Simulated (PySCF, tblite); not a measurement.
# SiH₃F: deprotonation

What do calculations give for the deprotonation of SiH₃F (`F[SiH3]`)?

Computed with tblite 0.8.0 and PySCF 2.14.0 and routines of our own; the level stands in each step. Atoms count from 0.

### Step 1. The starting structure

5 atoms, charge 0, multiplicity 1; geometry from: start built from the parent or by distance geometry.

### Step 2. Relaxing the molecule with GFN2-xTB

Job settings and geometry (Å):

```
{"job": {"kind": "relax", "xc": "GFN2-xTB", "basis": "xTB"}, "charge": 0, "multiplicity": 1}
F      1.645600    -0.061000    -0.207700
Si    -0.047700     0.024900    -0.038500
H     -0.505200     1.380700    -0.165100
H     -0.370800    -0.432100     1.325600
H     -0.704600    -0.906800    -0.948700
```

The run is started by

```bash
$ OMP_NUM_THREADS=1 python redox_run.py task.json out
```

This one command runs all jobs of the session in turn.

The program printed:

```text
step      E/eV     max force
  0    -219.08339    2.222
  1    -219.17357    1.417
  2    -219.21319    1.258
  3    -219.22896    0.617
  4    -219.25072    0.348
  5    -219.26552    0.353
  6    -219.27407    0.290
  7    -219.27836    0.163
  8    -219.27959    0.056
  9    -219.27980    0.018
 10    -219.27981    0.011
 11    -219.27982    0.012
 12    -219.27984    0.020
 13    -219.27987    0.024
 14    -219.27989    0.015
 15    -219.27989    0.005
```

The steps of the relaxation:

| step | energy from step 0 (eV) | largest force (eV/Å) |
| --- | --- | --- |
| 0 | 0.0000 | 2.2221 |
| 1 | -0.0902 | 1.4166 |
| 2 | -0.1298 | 1.2583 |
| 3 | -0.1456 | 0.6170 |
| 4 | -0.1673 | 0.3475 |
| 5 | -0.1821 | 0.3528 |
| 6 | -0.1907 | 0.2896 |
| 7 | -0.1950 | 0.1635 |
| 8 | -0.1962 | 0.0559 |
| 9 | -0.1964 | 0.0177 |
| 10 | -0.1964 | 0.0106 |
| 11 | -0.1964 | 0.0121 |
| 12 | -0.1964 | 0.0197 |
| 13 | -0.1965 | 0.0236 |
| 14 | -0.1965 | 0.0152 |
| 15 | -0.1965 | 0.0046 |

Distances of close pairs at the start and the end, largest changes first:

| bond | before (Å) | after (Å) | change (Å) |
| --- | --- | --- | --- |
| F0–Si1 | 1.704 | 1.606 | -0.098 |
| Si1–H3 | 1.474 | 1.454 | -0.020 |
| Si1–H2 | 1.436 | 1.454 | +0.018 |
| Si1–H4 | 1.459 | 1.454 | -0.005 |

The end geometry stands in the next job.

### Step 3. Harmonic vibrations with GFN2-xTB

Job settings and geometry (Å):

```
{"job": {"kind": "ir", "xc": "GFN2-xTB", "basis": "xTB"}, "charge": 0, "multiplicity": 1}
F      1.501664    -0.054842    -0.205351
Si    -0.089404     0.004723     0.005459
H     -0.448776     1.397508    -0.207906
H     -0.307988    -0.447099     1.370044
H     -0.638253    -0.894585    -0.996617
```

The program printed:

```text
mode    cm-1     km/mol
  1     569.8     80.48
  2     569.9     80.39
  3     777.8    228.27
  4     778.0    227.98
  5     788.0    163.75
  6     830.9    280.20
  7    2343.1    373.76
  8    2344.0    373.81
  9    2364.0     44.51
ZPE 67.980  H(298)-E 79.673  G(298)-E 7.564 kJ/mol  S 241.86 J/(mol K)
```

Which atoms move in the most intense modes:

| cm⁻¹ | km/mol | atoms |
| --- | --- | --- |
| 570 | 80.5 | H3 58 %, H2 16 %, H4 13 % |
| 570 | 80.4 | H4 45 %, H2 42 % |
| 778 | 228.3 | H3 60 %, H2 24 %, H4 10 % |
| 778 | 228.0 | H4 53 %, H2 39 % |
| 788 | 163.8 | H4 31 %, H2 31 %, H3 31 % |
| 831 | 280.2 | F0 56 %, Si1 42 % |
| 2343 | 373.8 | H2 63 %, H4 27 % |
| 2344 | 373.8 | H3 56 %, H4 36 % |

### Step 4. Geometry optimisation at PBE0-D3(BJ)/ma-def2-SVP

Job settings and geometry (Å):

```
{"job": {"xc": "PBE0", "basis": "ma-def2-SVP", "d3": "d3bj", "grid": 1, "kind": "geom"}, "charge": 0, "multiplicity": 1}
F      1.501664    -0.054842    -0.205351
Si    -0.089404     0.004723     0.005459
H     -0.448776     1.397508    -0.207906
H     -0.307988    -0.447099     1.370044
H     -0.638253    -0.894585    -0.996617
```

The program printed:

```text
step   0  E = -390.78982526  max force = 0.025899
step   1  E = -390.79279093  max force = 0.003492
step   2  E = -390.79284526  max force = 0.000356
step   3  E = -390.79284715  max force = 0.000110
optimisation converged
```

Run time: 2.8 s. Hardware: 1 thread of Intel Xeon at 2.60GHz, shared host.

Along the way:

| step | energy from step 0 (eV) | largest force component (eV/Å) |
| --- | --- | --- |
| 0 | 0.0000 | 1.3318 |
| 1 | -0.0807 | 0.1796 |
| 2 | -0.0822 | 0.0183 |
| 3 | -0.0822 | 0.0057 |

Close pairs (by a distance rule), those that changed most:

| bond | before (Å) | after (Å) | change (Å) |
| --- | --- | --- | --- |
| Si1–H3 | 1.454 | 1.488 | +0.034 |
| Si1–H4 | 1.454 | 1.488 | +0.034 |
| Si1–H2 | 1.454 | 1.488 | +0.034 |
| F0–Si1 | 1.606 | 1.638 | +0.032 |

The final coordinates are the input of the step that follows.

| at the end point | value |
| --- | --- |
| point group (found at 0.08 Å tolerance) | C3v |
| rotational constants (GHz, main isotopes) | 83.329, 13.677, 13.676 |
| dipole moment (D) | 1.76 |

### Step 5. Harmonic vibrations (SiH3F): PBE0-D3(BJ)/ma-def2-SVP

Job settings and geometry (Å):

```
{"job": {"xc": "PBE0", "basis": "ma-def2-SVP", "d3": "d3bj", "grid": 2, "kind": "hessian"}, "charge": 0, "multiplicity": 1}
F      1.570900    -0.049770    -0.230663
Si    -0.050089     0.002843     0.000427
H     -0.492972     1.408714    -0.201955
H     -0.329240    -0.450119     1.389968
H     -0.681235    -0.905691    -0.994483
```

The program printed:

```text
coarse grid: 4576 points
cycle   1  E = -390.7087576929  dE = -1.275e-01  |g| = 4.544e-01  |ddm| = 1.820e+00
cycle   2  E = -390.6510382403  dE =  5.772e-02  |g| = 7.557e-01  |ddm| = 7.616e-01
cycle   3  E = -390.7456264391  dE = -9.459e-02  |g| = 2.398e-02  |ddm| = 4.480e-01
cycle   4  E = -390.7457529903  dE = -1.266e-04  |g| = 6.397e-03  |ddm| = 3.695e-02
cycle   5  E = -390.7457638818  dE = -1.089e-05  |g| = 3.944e-04  |ddm| = 9.000e-03
cycle   6  E = -390.7457639426  dE = -6.080e-08  |g| = 7.892e-05  |ddm| = 8.131e-04
final grid: 39648 points
cycle   7  E = -390.7928379439  dE = -2.486e-06  |g| = 2.330e-04  |ddm| = 6.663e-03
cycle   8  E = -390.7928379550  dE = -1.109e-08  |g| = 1.798e-04  |ddm| = 4.567e-04
cycle   9  E = -390.7928379594  dE = -4.460e-09  |g| = 9.012e-05  |ddm| = 1.632e-04
cycle  10  E = -390.7928379607  dE = -1.299e-09  |g| = 7.446e-06  |ddm| = 5.519e-05
cycle  11  E = -390.7928379607  dE = -1.739e-11  |g| = 1.129e-06  |ddm| = 1.150e-05
converged SCF energy = -390.7928379607

mode    cm-1
  1     710.8
  2     711.4
  3     848.4
  4     947.9
  5     948.3
  6     972.8
  7    2263.9
  8    2274.9
  9    2275.3
ZPE 71.499  H(298)-E 82.501  G(298)-E 11.208 kJ/mol  S 239.12 J/(mol K)
```

It took 12 s on 1 thread of Intel Xeon at 2.60GHz, shared host; peak memory 0.65 GiB.

Zero-point energy 71.50 kJ/mol (xTB gave 67.98).

### Step 6. Single point (SiH₃F): M06-2X/ma-def2-TZVP

Geometry: PBE0-D3(BJ)/ma-def2-SVP.

Job settings and geometry (Å):

```
{"job": {"kind": "sp", "xc": "M06-2X", "basis": "ma-def2-TZVP", "grid": 3}, "charge": 0, "multiplicity": 1}
F      1.570900    -0.049770    -0.230663
Si    -0.050089     0.002843     0.000427
H     -0.492972     1.408714    -0.201955
H     -0.329240    -0.450119     1.389968
H     -0.681235    -0.905691    -0.994483
```

The program printed:

```text
coarse grid: 19128 points
cycle   1  E = -391.1422836679  dE = -1.593e-01  |g| = 4.706e-01  |ddm| = 1.439e+00
cycle   2  E = -391.1297669688  dE =  1.252e-02  |g| = 6.078e-01  |ddm| = 4.933e-01
cycle   3  E = -391.1815927533  dE = -5.183e-02  |g| = 2.593e-02  |ddm| = 2.431e-01
cycle   4  E = -391.1817335132  dE = -1.408e-04  |g| = 8.748e-03  |ddm| = 3.393e-02
cycle   5  E = -391.1817471731  dE = -1.366e-05  |g| = 1.283e-03  |ddm| = 7.309e-03
cycle   6  E = -391.1817474462  dE = -2.731e-07  |g| = 1.738e-04  |ddm| = 7.306e-04
final grid: 62872 points
cycle   7  E = -391.1813769746  dE = -4.620e-06  |g| = 2.190e-03  |ddm| = 6.079e-03
cycle   8  E = -391.1813769673  dE =  7.273e-09  |g| = 2.155e-03  |ddm| = 1.620e-03
cycle   9  E = -391.1813775523  dE = -5.850e-07  |g| = 2.980e-04  |ddm| = 8.354e-04
cycle  10  E = -391.1813775645  dE = -1.218e-08  |g| = 3.502e-05  |ddm| = 1.471e-04
cycle  11  E = -391.1813775652  dE = -7.033e-10  |g| = 6.430e-06  |ddm| = 4.703e-05
converged SCF energy = -391.1813775652
```

It took 2.8 s on 1 thread of Intel Xeon at 2.60GHz, shared host.

### Step 7. Relaxing the molecule with GFN2-xTB

This step treats SiH2F−, `F[SiH2-]`.

Job settings and geometry (Å):

```
{"job": {"kind": "relax", "xc": "GFN2-xTB", "basis": "xTB"}, "charge": -1, "multiplicity": 1}
F      1.587100    -0.055900    -0.235900
Si    -0.060800     0.011500    -0.022600
H     -0.311800    -0.457700     1.393200
H     -0.683700    -0.891100    -1.015100
```

The program printed:

```text
step      E/eV     max force
  0    -207.83247    2.289
  1    -207.92076    1.719
  2    -208.06461    0.599
  3    -208.08224    0.620
  4    -208.10087    0.521
  5    -208.11908    0.309
  6    -208.12438    0.174
  7    -208.12533    0.122
  8    -208.12596    0.065
  9    -208.12619    0.033
 10    -208.12626    0.010
```

The steps of the relaxation:

| step | energy from step 0 (eV) | largest force (eV/Å) |
| --- | --- | --- |
| 0 | 0.0000 | 2.2886 |
| 1 | -0.0883 | 1.7188 |
| 2 | -0.2321 | 0.5990 |
| 3 | -0.2498 | 0.6196 |
| 4 | -0.2684 | 0.5214 |
| 5 | -0.2866 | 0.3088 |
| 6 | -0.2919 | 0.1744 |
| 7 | -0.2929 | 0.1217 |
| 8 | -0.2935 | 0.0655 |
| 9 | -0.2937 | 0.0328 |
| 10 | -0.2938 | 0.0100 |

Close pairs (by a distance rule), those that changed most:

| bond | before (Å) | after (Å) | change (Å) |
| --- | --- | --- | --- |
| F0–Si1 | 1.663 | 1.721 | +0.058 |
| Si1–H3 | 1.479 | 1.528 | +0.049 |
| Si1–H2 | 1.512 | 1.528 | +0.015 |

The final coordinates are the input of the step that follows.

### Step 8. Vibrational analysis with GFN2-xTB

Job settings and geometry (Å):

```
{"job": {"kind": "ir", "xc": "GFN2-xTB", "basis": "xTB"}, "charge": -1, "multiplicity": 1}
F      1.549105    -0.125257    -0.222377
Si    -0.132714     0.186362    -0.028567
H     -0.269274    -0.520071     1.319157
H     -0.616314    -0.934226    -0.948672
```

The program printed:

```text
mode    cm-1     km/mol
  1     516.1    200.76
  2     655.7     38.78
  3     740.9    275.75
  4     904.0    452.98
  5    1481.7   2125.09
  6    1595.6    530.19
ZPE 35.254  H(298)-E 46.491  G(298)-E -27.484 kJ/mol  S 248.12 J/(mol K)
```

Which atoms move in the most intense modes:

| cm⁻¹ | km/mol | atoms |
| --- | --- | --- |
| 516 | 200.8 | F0 61 %, Si1 37 % |
| 656 | 38.8 | H3 48 %, H2 44 % |
| 741 | 275.8 | H2 47 %, H3 42 % |
| 904 | 453.0 | H2 47 %, H3 47 % |
| 1482 | 2125.1 | H3 51 %, H2 45 % |
| 1596 | 530.2 | H2 52 %, H3 46 % |

### Step 9. Relaxing the molecule at PBE0-D3(BJ)/ma-def2-SVP

This step treats SiH2F−, `F[SiH2-]`.

Job settings and geometry (Å):

```
{"job": {"xc": "PBE0", "basis": "ma-def2-SVP", "d3": "d3bj", "grid": 1, "kind": "geom"}, "charge": -1, "multiplicity": 1}
F      1.549105    -0.125257    -0.222377
Si    -0.132714     0.186362    -0.028567
H     -0.269274    -0.520071     1.319157
H     -0.616314    -0.934226    -0.948672
```

The program printed:

```text
step   0  E = -390.19633309  max force = 0.016192
step   1  E = -390.19772846  max force = 0.006940
step   2  E = -390.19793152  max force = 0.000448
step   3  E = -390.19794205  max force = 0.000278
optimisation converged
```

It took 2 s on 1 thread of Intel Xeon at 2.60GHz, shared host.

Step by step:

| step | energy from step 0 (eV) | largest force component (eV/Å) |
| --- | --- | --- |
| 0 | 0.0000 | 0.8326 |
| 1 | -0.0380 | 0.3569 |
| 2 | -0.0435 | 0.0230 |
| 3 | -0.0438 | 0.0143 |

Close pairs (by a distance rule), those that changed most:

| bond | before (Å) | after (Å) | change (Å) |
| --- | --- | --- | --- |
| Si1–H2 | 1.528 | 1.560 | +0.033 |
| Si1–H3 | 1.528 | 1.561 | +0.032 |
| F0–Si1 | 1.721 | 1.739 | +0.018 |

The final coordinates are the input of the step that follows.

| at the end point | value |
| --- | --- |
| point group (found at 0.08 Å tolerance) | Cs |
| rotational constants (GHz, main isotopes) | 109.0, 13.317, 13.145 |

### Step 10. Harmonic vibrations (SiH2F−, F[SiH2-], multiplicity 1): PBE0-D3(BJ)/ma-def2-SVP

Job settings and geometry (Å):

```
{"job": {"xc": "PBE0", "basis": "ma-def2-SVP", "d3": "d3bj", "grid": 2, "kind": "hessian"}, "charge": -1, "multiplicity": 1}
F      1.593897    -0.114140    -0.207770
Si    -0.102884     0.229189    -0.042826
H     -0.332790    -0.556052     1.285827
H     -0.628187    -0.952393    -0.916382
```

The program printed:

```text
coarse grid: 3952 points
cycle   1  E = -390.0913085475  dE = -2.088e-01  |g| = 5.152e-01  |ddm| = 1.634e+00
cycle   2  E = -390.0060156733  dE =  8.529e-02  |g| = 9.224e-01  |ddm| = 1.147e+00
cycle   3  E = -390.1501803098  dE = -1.442e-01  |g| = 3.680e-02  |ddm| = 5.628e-01
cycle   4  E = -390.1506694483  dE = -4.891e-04  |g| = 1.549e-02  |ddm| = 1.119e-01
cycle   5  E = -390.1507541706  dE = -8.472e-05  |g| = 2.421e-03  |ddm| = 3.270e-02
cycle   6  E = -390.1507561661  dE = -1.995e-06  |g| = 4.160e-04  |ddm| = 6.449e-03
final grid: 34280 points
cycle   7  E = -390.1979056724  dE = -2.878e-06  |g| = 7.833e-04  |ddm| = 7.744e-03
cycle   8  E = -390.1979056569  dE =  1.549e-08  |g| = 9.682e-04  |ddm| = 1.850e-03
cycle   9  E = -390.1979058116  dE = -1.547e-07  |g| = 1.532e-04  |ddm| = 6.530e-04
cycle  10  E = -390.1979058172  dE = -5.628e-09  |g| = 2.308e-05  |ddm| = 2.187e-04
cycle  11  E = -390.1979058174  dE = -1.918e-10  |g| = 5.404e-06  |ddm| = 6.634e-05
cycle  12  E = -390.1979058174  dE = -1.182e-11  |g| = 9.652e-07  |ddm| = 1.527e-05
converged SCF energy = -390.1979058174

mode    cm-1
  1     651.1
  2     741.1
  3     801.2
  4     949.4
  5    1863.0
  6    1866.6
ZPE 41.106  H(298)-E 51.957  G(298)-E -21.562 kJ/mol  S 246.58 J/(mol K)
```

It took 8.3 s on 1 thread of Intel Xeon at 2.60GHz, shared host; peak memory 0.67 GiB.

Zero-point energy 41.11 kJ/mol (xTB gave 35.25).

### Step 11. Single point (SiH₂F−, F[SiH2-], multiplicity 1): M06-2X/ma-def2-TZVP

Geometry: PBE0-D3(BJ)/ma-def2-SVP.

Job settings and geometry (Å):

```
{"job": {"kind": "sp", "xc": "M06-2X", "basis": "ma-def2-TZVP", "grid": 3}, "charge": -1, "multiplicity": 1}
F      1.593897    -0.114140    -0.207770
Si    -0.102884     0.229189    -0.042826
H     -0.332790    -0.556052     1.285827
H     -0.628187    -0.952393    -0.916382
```

The program printed:

```text
coarse grid: 16656 points
cycle   1  E = -390.5214827106  dE = -2.579e-01  |g| = 5.218e-01  |ddm| = 1.323e+00
cycle   2  E = -390.4997514388  dE =  2.173e-02  |g| = 7.387e-01  |ddm| = 7.780e-01
cycle   3  E = -390.5782888398  dE = -7.854e-02  |g| = 2.782e-02  |ddm| = 2.935e-01
cycle   4  E = -390.5785659379  dE = -2.771e-04  |g| = 1.145e-02  |ddm| = 9.782e-02
cycle   5  E = -390.5786170312  dE = -5.109e-05  |g| = 3.635e-03  |ddm| = 2.649e-02
cycle   6  E = -390.5786220120  dE = -4.981e-06  |g| = 6.459e-04  |ddm| = 9.684e-03
final grid: 53064 points
cycle   7  E = -390.5783631280  dE = -4.219e-06  |g| = 1.747e-03  |ddm| = 6.644e-03
cycle   8  E = -390.5783631620  dE = -3.401e-08  |g| = 2.002e-03  |ddm| = 2.203e-03
cycle   9  E = -390.5783637090  dE = -5.470e-07  |g| = 1.667e-04  |ddm| = 8.272e-04
cycle  10  E = -390.5783637245  dE = -1.552e-08  |g| = 5.177e-05  |ddm| = 4.580e-04
cycle  11  E = -390.5783637272  dE = -2.720e-09  |g| = 1.014e-05  |ddm| = 2.578e-04
converged SCF energy = -390.5783637272
```

Wall time 2.2 s (1 thread of Intel Xeon at 2.60GHz, shared host).

### Step 12. Single point (SiH₂F radical): M06-2X/ma-def2-TZVP

Geometry: PBE0-D3(BJ)/ma-def2-SVP, that of another charge or spin state.

Job settings and geometry (Å):

```
{"job": {"kind": "sp", "xc": "M06-2X", "basis": "ma-def2-TZVP", "grid": 3}, "charge": 0, "multiplicity": 2}
F      1.593897    -0.114140    -0.207770
Si    -0.102884     0.229189    -0.042826
H     -0.332790    -0.556052     1.285827
H     -0.628187    -0.952393    -0.916382
```

The program printed:

```text
final grid: 53064 points
cycle   1  E = -390.4988830551  dE = -2.858e-02  |g| = 9.535e-02  |ddm| = 4.601e-01
cycle   2  E = -390.5027887098  dE = -3.906e-03  |g| = 5.503e-02  |ddm| = 2.314e-01
cycle   3  E = -390.5039747079  dE = -1.186e-03  |g| = 1.330e-02  |ddm| = 5.818e-02
cycle   4  E = -390.5040330398  dE = -5.833e-05  |g| = 5.075e-03  |ddm| = 8.591e-03
cycle   5  E = -390.5040497512  dE = -1.671e-05  |g| = 1.012e-03  |ddm| = 6.627e-03
cycle   6  E = -390.5040516306  dE = -1.879e-06  |g| = 2.766e-04  |ddm| = 3.011e-03
cycle   7  E = -390.5040518269  dE = -1.963e-07  |g| = 8.245e-05  |ddm| = 7.703e-04
cycle   8  E = -390.5040518445  dE = -1.762e-08  |g| = 2.087e-05  |ddm| = 2.394e-04
cycle   9  E = -390.5040518455  dE = -9.481e-10  |g| = 4.899e-06  |ddm| = 6.444e-05
converged SCF energy = -390.5040518455
```

Run time: 4.5 s. Hardware: 1 thread of Intel Xeon at 2.60GHz, shared host.

### Step 13. Deprotonation: M06-2X/ma-def2-TZVP

This step combines the energies above: geometries from PBE0-D3(BJ)/ma-def2-SVP, zero-point and thermal terms from PBE0-D3(BJ)/ma-def2-SVP.

Job settings and geometry (Å):

```
{"job": {"kind": "ac", "geom": {"xc": "PBE0", "basis": "ma-def2-SVP", "d3": "d3bj", "grid": 1}, "hess": 1, "level": {"xc": "M06-2X", "basis": "ma-def2-TZVP", "grid": 3}}, "charge": 0, "multiplicity": 1}
F      1.570900    -0.049770    -0.230663
Si    -0.050089     0.002843     0.000427
H     -0.492972     1.408714    -0.201955
H     -0.329240    -0.450119     1.389968
H     -0.681235    -0.905691    -0.994483
```

Output (the driver's rows laid out field by field):

```text
deprotonation site by site, M06-2X/ma-def2-TZVP // PBE0-D3(BJ)/ma-def2-SVP

row 1
  formula                 FH2Si
  charge                  -1
  multiplicity            1
  smiles                  F[SiH2-]
  kept                    yes
  pieces                  1
  point_group             Cs
  atom                    1
  element                 Si
  electronic              1583.21
  enthalpy                1558.87
  free_energy             1524.16
  vertical_detachment_ev  2.022
  share_gas               1.0
```

Wall time 36 s (1 thread of Intel Xeon at 2.60GHz, shared host).

Energy needed to remove a proton (kJ/mol, gas phase, 298 K for the thermal columns):

| site | product | electronic | enthalpy | free energy |
| --- | --- | --- | --- | --- |
| Si1 | F[SiH2-] | 1583.2 | 1558.9 | 1524.2 |

### Step 14. Single point (SiH₃F): wavefunction

Geometry: PBE0-D3(BJ)/ma-def2-SVP.

Job settings and geometry (Å):

```
{"job": {"kind": "sp", "xc": "CCSD(T)", "basis": "ma-def2-TZVP", "grid": 2}, "charge": 0, "multiplicity": 1}
F      1.570900    -0.049770    -0.230663
Si    -0.050089     0.002843     0.000427
H     -0.492972     1.408714    -0.201955
H     -0.329240    -0.450119     1.389968
H     -0.681235    -0.905691    -0.994483
```

Method: wavefunction single point, frozen core, gas phase.

The program printed:

```text
final grid: 39648 points
cycle   1  E = -390.1769453519  dE = -2.862e-01  |g| = 4.851e-01  |ddm| = 1.422e+00
cycle   2  E = -390.2154690333  dE = -3.852e-02  |g| = 3.153e-01  |ddm| = 4.122e-01
cycle   3  E = -390.2291949069  dE = -1.373e-02  |g| = 3.511e-02  |ddm| = 1.272e-01
cycle   4  E = -390.2296902497  dE = -4.953e-04  |g| = 7.702e-03  |ddm| = 4.476e-02
cycle   5  E = -390.2297129281  dE = -2.268e-05  |g| = 1.426e-03  |ddm| = 8.912e-03
cycle   6  E = -390.2297137380  dE = -8.099e-07  |g| = 2.741e-04  |ddm| = 1.718e-03
cycle   7  E = -390.2297137921  dE = -5.414e-08  |g| = 5.602e-05  |ddm| = 5.740e-04
cycle   8  E = -390.2297137941  dE = -1.951e-09  |g| = 1.070e-05  |ddm| = 1.118e-04
converged SCF energy = -390.2297137941
E(HF, exact integrals) = -390.2297579196
E(MP2) = -390.6043795902
E(CCSD) = -390.6271685305
E(CCSD(T)) = -390.6374647096
T1 diagnostic = 0.0115
```

Wall time 10 s (1 thread of Intel Xeon at 2.60GHz, shared host); peak memory 0.56 GiB.

### Step 15. Single point (SiH₂F−, F[SiH2-], multiplicity 1): wavefunction

Geometry: PBE0-D3(BJ)/ma-def2-SVP.

Job settings and geometry (Å):

```
{"job": {"kind": "sp", "xc": "CCSD(T)", "basis": "ma-def2-TZVP", "grid": 2}, "charge": -1, "multiplicity": 1}
F      1.593897    -0.114140    -0.207770
Si    -0.102884     0.229189    -0.042826
H     -0.332790    -0.556052     1.285827
H     -0.628187    -0.952393    -0.916382
```

With the program's defaults for keys left out, this is: wavefunction single point, frozen core, gas phase.

The program printed:

```text
final grid: 34280 points
cycle   1  E = -389.5568053444  dE = -3.989e-01  |g| = 5.047e-01  |ddm| = 1.367e+00
cycle   2  E = -389.5921790904  dE = -3.537e-02  |g| = 3.810e-01  |ddm| = 5.600e-01
cycle   3  E = -389.6122451069  dE = -2.007e-02  |g| = 3.196e-02  |ddm| = 1.565e-01
cycle   4  E = -389.6130907545  dE = -8.456e-04  |g| = 7.823e-03  |ddm| = 1.293e-01
cycle   5  E = -389.6131736670  dE = -8.291e-05  |g| = 2.892e-03  |ddm| = 4.007e-02
cycle   6  E = -389.6131876703  dE = -1.400e-05  |g| = 9.421e-04  |ddm| = 1.799e-02
cycle   7  E = -389.6131891838  dE = -1.513e-06  |g| = 2.991e-04  |ddm| = 6.142e-03
cycle   8  E = -389.6131893322  dE = -1.484e-07  |g| = 6.739e-05  |ddm| = 2.057e-03
cycle   9  E = -389.6131893401  dE = -7.932e-09  |g| = 2.016e-05  |ddm| = 3.790e-04
converged SCF energy = -389.6131893401
E(HF, exact integrals) = -389.6132261253
E(MP2) = -389.9972601419
E(CCSD) = -390.0192539700
E(CCSD(T)) = -390.0315833287
T1 diagnostic = 0.0138
```

Run time: 8.4 s. Hardware: 1 thread of Intel Xeon at 2.60GHz, shared host; peak memory 0.5 GiB.

### Step 16. Deprotonation: CCSD(T)/ma-def2-TZVP

This step combines the energies above: geometries from PBE0-D3(BJ)/ma-def2-SVP, zero-point and thermal terms from PBE0-D3(BJ)/ma-def2-SVP.

Job settings and geometry (Å):

```
{"job": {"kind": "ac", "geom": {"xc": "PBE0", "basis": "ma-def2-SVP", "d3": "d3bj", "grid": 1}, "hess": 1, "level": {"xc": "CCSD(T)", "basis": "ma-def2-TZVP"}}, "charge": 0, "multiplicity": 1}
F      1.570900    -0.049770    -0.230663
Si    -0.050089     0.002843     0.000427
H     -0.492972     1.408714    -0.201955
H     -0.329240    -0.450119     1.389968
H     -0.681235    -0.905691    -0.994483
```

Output (the driver's rows laid out field by field):

```text
deprotonation site by site, CCSD(T)/ma-def2-TZVP // PBE0-D3(BJ)/ma-def2-SVP

row 1
  formula                 FH2Si
  charge                  -1
  multiplicity            1
  smiles                  F[SiH2-]
  kept                    yes
  pieces                  1
  point_group             Cs
  atom                    1
  element                 Si
  electronic              1590.74
  enthalpy                1566.39
  free_energy             1531.68
  share_gas               1.0
```

Run time: 19 s. Hardware: 1 thread of Intel Xeon at 2.60GHz, shared host; peak memory 0.5 GiB.

Energy needed to remove a proton (kJ/mol, gas phase, 298 K for the thermal columns):

| site | product | electronic | enthalpy | free energy |
| --- | --- | --- | --- | --- |
| Si1 | F[SiH2-] | 1590.7 | 1566.4 | 1531.7 |

(Continued in part 2 of 2.)
